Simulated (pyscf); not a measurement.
# Four-centre exchange: HS–Zn–SH (SMILES [SH][Zn][SH]) + HO–SiH₃ (SMILES O[SiH3]) -> H₂S (SMILES S) + H₃Si–O–Zn–SH (SMILES [SiH3][O][Zn][SH])

Gas phase, singlet surface, charge 0. Bonds broken: S1–Zn2, O6–H8. Bonds formed: S1–H8, Zn2–O6. Structures and frequencies: ωB97X-D3(BJ)/def2-SVP in PySCF.

Transition state (Å):

```xyz
11

S     -3.6033     0.5107    -0.2922
Zn    -1.6768    -0.9569    -0.0475
S     -1.1949    -3.0762     0.0304
H     -3.5936     0.4660    -1.6399
H      0.1324    -2.8487     0.1084
O     -0.8871     0.7910    -0.0416
Si     0.5748     1.5382     0.2096
H     -2.2129     1.1314    -0.1821
H      0.8477     2.5341    -0.8679
H      1.6579     0.5084     0.1995
H      0.6021     2.2428     1.5257
```

One imaginary mode, 826i cm⁻¹; descent along it reached the two sides named, in the forms told below.

```
bond    change  reactant side (Å)  saddle  product side
------  ------  -----------------  ------  ------------
S1–Zn2  breaks              2.189   2.434         2.579
O6–H8   breaks              0.965   1.376         2.366
S1–H8    forms                3.4   1.527         1.352
Zn2–O6   forms              2.083   1.918         1.817
```

Electronic energies relative to the separated reactants (eV):

```json
[
 {"level": "ωB97X-D3(BJ)/def2-TZVP", "barrier": "0.17", "reaction energy": "+0.40", "reverse barrier": "-0.23"},
 {"level": "PBE/def2-TZVP", "barrier": "0.18", "reaction energy": "+0.44", "reverse barrier": "-0.25"},
 {"level": "r²SCAN/def2-TZVP", "barrier": "0.09", "reaction energy": "+0.39", "reverse barrier": "-0.29"},
 {"level": "B3LYP-D3(BJ)/def2-TZVP", "barrier": "0.18", "reaction energy": "+0.36", "reverse barrier": "-0.18"},
 {"level": "PBE0-D3(BJ)/def2-TZVP", "barrier": "0.15", "reaction energy": "+0.44", "reverse barrier": "-0.30"},
 {"level": "M06-2X/def2-TZVP", "barrier": "0.14", "reaction energy": "+0.39", "reverse barrier": "-0.25"},
 {"level": "ωB97M-D3(BJ)/def2-TZVP", "barrier": "0.27", "reaction energy": "+0.38", "reverse barrier": "-0.11"},
 {"level": "HF/def2-TZVP", "barrier": "0.75", "reaction energy": "+0.32", "reverse barrier": "0.43"}
]
```

With ωB97M-D3(BJ)/def2-TZVP energies and thermal terms (ideal gas, 1 atm, RRHO with modes under 100 cm⁻¹ raised to 100, one conformer, R ln 2 for chiral ones without a mode under 150 cm⁻¹), in eV:

```csv
T (K),ΔH‡,ΔG‡,ΔH,ΔG
298,0.18,0.69,+0.32,+0.34
600,0.20,1.19,+0.32,+0.36
900,0.23,1.68,+0.32,+0.38
1200,0.27,2.16,+0.32,+0.40
```

On the reactant side the descent ends in an adduct with a O–Zn contact (not fully relaxed), 0.59 eV under the separated species and 0.76 eV under the saddle at ωB97X-D3(BJ)/def2-TZVP. On the product side the descent ends in an adduct with a S–Zn contact, 0.55 eV under the separated species and 0.32 eV under the saddle at ωB97X-D3(BJ)/def2-TZVP. At ωB97X-D3(BJ)/def2-TZVP, PBE, r²SCAN, B3LYP-D3(BJ), PBE0-D3(BJ), M06-2X, ωB97M-D3(BJ) the saddle lies under the separated products, which points to a path from their complex (located at ωB97X-D3(BJ) alone), and parting the products costs more than the saddle. What is counted as formed (O–Zn) is already present as a longer contact in the reactant adduct; forming that adduct is a step of its own. What is counted as broken (S–Zn) persists as a longer contact in the product adduct; parting that adduct is a step of its own. One saddle was located; it need not be the lowest between these sides. Elements up to Kr have no core potential and no relativistic terms here.
